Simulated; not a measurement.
# Pulling the pair apart

The pair of HF (SMILES F, atoms 1–2) and CH₂F₂ (SMILES FCF, atoms 3–7), both closed shells, in one local arrangement (a lower one may exist), relaxed at PBE0-D4/def2-TZVP:

```tsv
atom	x (Å)	y (Å)	z (Å)
F1	-0.1025	-0.5552	-2.3462
H2	-0.1443	0.1737	-1.7751
F3	0.0341	0.9818	-0.1297
C4	0.1086	0.0276	0.8524
F5	-1.1041	-0.0807	1.4190
H6	0.3793	-0.9204	0.3832
H7	0.8290	0.3732	1.5962
```

CH₂F₂ is shifted rigidly along the line between the mean atom positions of the two fragments (negative: closer). Counterpoise interaction energies in kJ/mol. Computed with an electronic-structure code (basis: def2-TZVPPD); correlated methods freeze the cores.

```tsv
shift (Å)	MP2	wB97M-V	PBE-D4
-0.18	-11.9	-14.9	-14.6
-0.09	-14.1	-16.8	-16.5
0.00	-15.1	-17.4	-17.2
0.09	-15.3	-17.2	-17.1
0.22	-14.6	-16.1	-16.2
0.46	-12.4	-13.2	-13.5
0.92	-8.0	-8.3	-8.6
1.84	-3.4	-3.5	-3.4
```

Task: What does CCSD(T) give at these shifts? (An estimate is asked for; the value comes from the calculation.)

Result: The calculation gives: -12.4, -14.7, -15.6, -15.7, -15.1, -12.7, -8.1, -3.4 kJ/mol. For zero shift, CCSD(T) at an estimated basis limit (MP2 extrapolated from triple and quadruple zeta, plus CCSD(T) − MP2 in triple zeta) gives -17.4 kJ/mol. These are counterpoise interaction energies, counted from the two frozen fragments.

The T1 diagnostic stays at or below 0.012.

For scale, one of the runs: CCSD(T)/def2-TZVPPD, 208 basis functions, launched by `dft run in.yaml --threads 4 --pin off --events-out ev --progress --plain --max-ram 9574MiB`. Hardware: 4 CPU threads of an Intel Xeon 6975P-C, shared host. Wall time 25 s; peak host memory 3.4 GiB.
